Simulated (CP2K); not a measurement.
# A workflow on COF2 (carbonyl fluoride), part 2 of 3

CP2K 2026.2. Earlier steps stand in the parts before.

## (3) The excited states at SVWN5/TZV2P-MOLOPT-PBE-GTH (core potential, dipole form LENGTH) (run 6)

Input file calc.inp:

```
&FORCE_EVAL
   METHOD QS
   &DFT
      BASIS_SET_FILE_NAME BASIS_MOLOPT_UZH
      POTENTIAL_FILE_NAME POTENTIAL_UZH
      CHARGE 0
      MULTIPLICITY 1
      &QS
         METHOD GPW
         EPS_DEFAULT 1.0E-10
      &END
      &MGRID
         CUTOFF 450
         REL_CUTOFF 50
         NGRIDS 4
      &END
      ! cluster boundary conditions
      &POISSON
         PERIODIC NONE
         POISSON_SOLVER WAVELET
      &END
      &SCF
         SCF_GUESS ATOMIC
         EPS_SCF 1.0E-06
         MAX_SCF 100
         &DIAGONALIZATION
            ALGORITHM STANDARD
         &END
         &MIXING
            METHOD DIRECT_P_MIXING
            ALPHA 0.4
         &END
      &END
      &XC
         &XC_FUNCTIONAL
            &LDA_X
            &END
            &LDA_C_VWN
            &END
         &END
      &END
      &PRINT
         &MOMENTS
            PERIODIC F
            REFERENCE COM
            MAX_MOMENT 1
         &END
         &MO ON
            ENERGIES T
            OCCUPATION_NUMBERS T
            NDIGITS 6
            &EACH
               QS_SCF 0
            &END
            ADD_LAST NUMERIC
         &END
         &HIRSHFELD OFF
         &END
      &END
   &END
   ! atoms, cell and kinds
   &SUBSYS
      ! box in angstrom
      &CELL
         ABC [angstrom] 9.1 9.1 9.1
         PERIODIC NONE
      &END
      &COORD
         O     -1.243810    -0.157330     0.153910
         C     -0.102510    -0.013170     0.012900
         F      0.851050    -0.823360     0.422470
         F      0.495270     0.993860    -0.589280
      &END
      &TOPOLOGY
         &CENTER_COORDINATES
         &END
      &END
      &KIND O
         BASIS_SET TZV2P-MOLOPT-PBE-GTH-q6
         POTENTIAL GTH-PBE-q6
      &END
      &KIND C
         BASIS_SET TZV2P-MOLOPT-PBE-GTH-q4
         POTENTIAL GTH-PBE-q4
      &END
      &KIND F
         BASIS_SET TZV2P-MOLOPT-PBE-GTH-q7
         POTENTIAL GTH-PBE-q7
      &END
   &END
   &PROPERTIES
      &TDDFPT
         NSTATES 4
         MAX_ITER 50
         CONVERGENCE [eV] 1.0E-04
         &DIPOLE_MOMENTS
            DIPOLE_FORM LENGTH
         &END
      &END
   &END
&END

&GLOBAL
   PROJECT_NAME calc
   RUN_TYPE ENERGY
   PRINT_LEVEL MEDIUM
&END
```

Command:

```sh
OMP_NUM_THREADS=2 cp2k.psmp calc.inp > calc.out
```

Output:

```text
CP2K| version string:                                       CP2K version 2026.2
 CP2K| Input file name                                                  calc.inp

 GLOBAL| Basis set file name                                    BASIS_MOLOPT_UZH
 GLOBAL| Potential file name                                       POTENTIAL_UZH
 GLOBAL| Coordinate file name                                      __STD_INPUT__
 GLOBAL| Method name                                                        CP2K
 GLOBAL| Project name                                                       calc
 GLOBAL| Run type                                                         ENERGY
 GLOBAL| FFT library                                                       FFTW3
 GLOBAL| Diagonalization library                                       ScaLAPACK
 GLOBAL| Global print level                                               MEDIUM
 GLOBAL| Total number of message passing processes                             1
 GLOBAL| Number of threads for this process                                    2
 GLOBAL| CPU model name                                                  UNKNOWN

 CELL| Volume [angstrom^3]:                                           753.571000
 CELL| Vector a [angstrom]:       9.100     0.000     0.000   |a| =     9.100000
 CELL| Vector b [angstrom]:       0.000     9.100     0.000   |b| =     9.100000
 CELL| Vector c [angstrom]:       0.000     0.000     9.100   |c| =     9.100000
 CELL| Angle (b,c), alpha [degree]:                                    90.000000
 CELL| Angle (a,c), beta  [degree]:                                    90.000000
 CELL| Angle (a,b), gamma [degree]:                                    90.000000
 CELL| Numerically orthorhombic:                                             YES
 CELL| Periodicity                                                          NONE

 GENERATE|  Preliminary Number of Bonds generated:                             0
 GENERATE|  Achieved consistency in connectivity generation.

 DFT| Spin restricted Kohn-Sham (RKS) calculation                            RKS
 DFT| Multiplicity                                                             1
 DFT| Number of spin states                                                    1
 DFT| Charge                                                                   0
 DFT| Self-interaction correction (SIC)                                       NO
 DFT| Cutoffs: density                                              1.000000E-10
 DFT|          gradient                                             1.000000E-10
 DFT|          tau                                                  1.000000E-10
 DFT|          cutoff_smoothing_range                               0.000000E+00
 DFT| XC density smoothing                                                  NONE
 DFT| XC derivatives                                                          PW

 FUNCTIONAL| LDA_X:
 FUNCTIONAL| {scale=1.000, spin-unpolarized}
 FUNCTIONAL| LDA_C_VWN:
 FUNCTIONAL| {scale=1.000, spin-unpolarized}

 QS| Method:                                                                 GPW
 QS| Density plane wave grid type                        NON-SPHERICAL FULLSPACE
 QS| Number of grid levels:                                                    4
 QS| Density cutoff [a.u.]:                                                225.0
 QS| Multi grid cutoff [a.u.]: 1) grid level                               225.0
 QS|                           2) grid level                                75.0
 QS|                           3) grid level                                25.0
 QS|                           4) grid level                                 8.3
 QS| Grid level progression factor:                                          3.0
 QS| Relative density cutoff [a.u.]:                                        25.0
 QS| Interaction thresholds: eps_pgf_orb:                                1.0E-05
 QS|                         eps_filter_matrix:                          0.0E+00
 QS|                         eps_core_charge:                            1.0E-12
 QS|                         eps_rho_gspace:                             1.0E-10
 QS|                         eps_rho_rspace:                             1.0E-10
 QS|                         eps_gvg_rspace:                             1.0E-05
 QS|                         eps_ppl:                                    1.0E-02
 QS|                         eps_ppnl:                                   1.0E-07

 ATOMIC KIND INFORMATION

  1. Atomic kind: O                                     Number of atoms:       1

     Orbital Basis Set                                   TZV2P-MOLOPT-PBE-GTH-q6

       Number of orbital shell sets:                                           1
       Number of orbital shells:                                               9
       Number of primitive Cartesian functions:                                5
       Number of Cartesian basis functions:                                   34
       Number of spherical basis functions:                                   29
       Norm type:                                                              2

       Atomic covalent radius [Angstrom]:                                  0.730

       Atomic van der Waals radius [Angstrom]:                             1.520

     GTH Potential information for                                    GTH-PBE-q6
       Gaussian exponent of the core charge distribution:               8.366479
       Electronic configuration (s p d ...):                       2   4   0   0

  2. Atomic kind: C                                     Number of atoms:       1

[... 113 lines left out ...]
  Step     Update method      Time    Convergence         Total energy    Change
[... 16 lines left out ...]
  *** SCF run converged in    14 steps ***
[... 8 lines left out ...]
  Core Hamiltonian energy:                                     51.92384617241142
  Hartree energy:                                              75.94191239826269
  Exchange-correlation energy:                                -14.18473577382462
[... 1 line left out ...]
  Total energy:                                               -69.89891821135618
[... 28 lines left out ...]
  Dipoles are based on the traditional operator.
  Dipole moment [Debye]
[... 19 lines left out ...]
 TDDFPT| Davidson iteration convergence                                0.367E-05
[... 22 lines left out ...]
          Step            Time         Convergence           Conv. states
[... 2 lines left out ...]
    State    Exc. energy (eV)      Convergence (eV)
[... 7 lines left out ...]
    State    Exc. energy (eV)      Convergence (eV)
[... 7 lines left out ...]
    State    Exc. energy (eV)      Convergence (eV)
[... 7 lines left out ...]
    State    Exc. energy (eV)      Convergence (eV)
[... 7 lines left out ...]
    State    Exc. energy (eV)      Convergence (eV)
[... 5 lines left out ...]
             5             1.7          1.6814E-02                      3

    State    Exc. energy (eV)      Convergence (eV)
        1       7.1403983            -2.2079E-11
        2       9.2703286            -2.0898E-08
        3       9.3729167            -6.1751E-10
        4      10.3557528            -1.6646E-02

             6             1.7          6.1172E-04                      3

    State    Exc. energy (eV)      Convergence (eV)
        1       7.1403983            -2.0543E-13
        2       9.2703286            -1.9325E-10
        3       9.3729167            -7.1781E-12
        4      10.1691386            -1.8661E-01

             7             1.6          6.8579E-03                      3

    State    Exc. energy (eV)      Convergence (eV)
        1       7.1403983             4.5316E-15
        2       9.2703286            -3.0437E-12
        3       9.3729167            -1.6012E-13
        4      10.1420707            -2.7068E-02

             8             1.6          9.9473E-04                      3

    State    Exc. energy (eV)      Convergence (eV)
        1       7.1403983            -4.5316E-15
        2       9.2703286            -1.9637E-14
        3       9.3729167            -6.0421E-15
        4      10.1414905            -5.8017E-04

             9             1.6          2.1321E-05                      3

    State    Exc. energy (eV)      Convergence (eV)
        1       7.1403983            -4.5316E-15
        2       9.2703286            -6.0421E-15
        3       9.3729167             6.0421E-15
        4      10.1414748            -1.5705E-05

            10             1.6          5.7715E-07                      4

 -------------------------------------------------------------------------------
 -  TDDFPT run converged in 10 iteration(s)
 -------------------------------------------------------------------------------

 R-TDDFPT states of multiplicity 1
 Transition dipoles calculated using length formulation

         State    Excitation        Transition dipole (a.u.)        Oscillator
         number   energy (eV)       x           y           z     strength (a.u.)
         ------------------------------------------------------------------------
 TDDFPT|      1       7.14040   4.4807E-05 -1.3928E-04  8.2242E-05   4.92783E-09
 TDDFPT|      2       9.27033  -4.2585E-02  2.1820E-01 -1.2149E-01   1.45775E-02
 TDDFPT|      3       9.37292   3.3687E-04  7.6643E-05 -1.9778E-04   3.63901E-08
 TDDFPT|      4      10.14147   3.5799E-03  5.3378E-02  9.4888E-02   2.94816E-03

 TDDFPT : CheckSum E =   0.66517838E+00

 TDDFPT : CheckSum F =   0.14872589E-01

 -------------------------------------------------------------------------------
 -                            Excitation analysis                              -
 -------------------------------------------------------------------------------
        State             Occupied              Virtual             Excitation
        number             orbital              orbital             amplitude
 -------------------------------------------------------------------------------
             1   7.14040 eV
                                12                   13               0.999584
             2   9.27033 eV
                                12                   14               0.986701
                                 8                   13               0.150692
             3   9.37292 eV
                                10                   13              -0.999738
             4  10.14147 eV
                                 9                   13              -0.976351
                                 7                   13              -0.182090
                                11                   14              -0.103381
 -------------------------------------------------------------------------------

 -------------------------------------------------------------------------------
 -                            Natural Orbital analysis                         -
 -------------------------------------------------------------------------------
   STATE NR.      1             7.14040 eV
     Particle-Hole state: 1   Spin:1     Eigenvalue: 0.99945   Sum Eigv: 0.99945
   STATE NR.      2             9.27033 eV
     Particle-Hole state: 1   Spin:1     Eigenvalue: 0.97594   Sum Eigv: 0.97594
   STATE NR.      3             9.37292 eV
     Particle-Hole state: 1   Spin:1     Eigenvalue: 0.99965   Sum Eigv: 0.99965
   STATE NR.      4            10.14147 eV
     Particle-Hole state: 1   Spin:1     Eigenvalue: 0.98727   Sum Eigv: 0.98727
 -------------------------------------------------------------------------------

 ENERGY| Total FORCE_EVAL ( QS ) energy [hartree]            -69.898918211356175

 MEMORY| Estimated peak process memory [MiB]                                 747

 -------------------------------------------------------------------------------
 ----                             MULTIGRID INFO                            ----
 -------------------------------------------------------------------------------
 count for grid        1:          42761          cutoff [a.u.]          225.00
 count for grid        2:          17987          cutoff [a.u.]           75.00
 count for grid        3:          10835          cutoff [a.u.]           25.00
 count for grid        4:           2093          cutoff [a.u.]            8.33
 total gridlevel count  :          73676

 -------------------------------------------------------------------------------
 -                                                                             -
 -                                T I M I N G                                  -
 -                                                                             -
 -------------------------------------------------------------------------------
 SUBROUTINE                       CALLS  ASD         SELF TIME        TOTAL TIME
                                MAXIMUM       AVERAGE  MAXIMUM  AVERAGE  MAXIMUM
 CP2K                                 1  1.0    0.086    0.086   25.456   25.456
 qs_energies                          1  2.0    0.000    0.000   24.928   24.928
 qs_energies_properties               1  3.0    0.000    0.000   16.723   16.723
 tddfpt                               1  4.0    0.000    0.000   16.723   16.723
 tddfpt_energies                      1  5.0    0.000    0.000   16.715   16.715
 tddfpt_davidson_solver               1  6.0    0.001    0.001   16.454   16.454
 tddfpt_compute_Aop_evects           10  7.0    0.000    0.000   16.396   16.396
 fhxc_kernel                         10  8.0    0.001    0.001   16.372   16.372
 pw_poisson_solve                    54  9.5    0.687    0.687   13.838   13.838
 tddfpt_apply_coulomb                40  9.0    0.000    0.000   10.729   10.729
 fft_wrap_pw1pw2                    659 10.7    0.011    0.011    9.453    9.453
 fft_wrap_pw1pw2_230                329 11.5    0.168    0.168    8.830    8.830
 ps_wavelet_solve                    54 10.5    8.641    8.641    8.715    8.715
 scf_env_do_scf                       1  3.0    0.000    0.000    7.974    7.974
 scf_env_do_scf_inner_loop           14  4.0    0.001    0.001    7.974    7.974
 -------------------------------------------------------------------------------

 -------------------------------------------------------------------------------
```

It took 26 s on 2 threads of Arm Neoverse V1, shared host; peak memory 0.78 GiB.

The roots found:

```
excited state  energy (eV)  strength
            1        7.140    0.0000
            2        9.270    0.0146
            3        9.373    0.0000
            4       10.141    0.0029
```

Run 7 isn't shown in full; the table further down has it.

(Continued in part 3 of 3.)
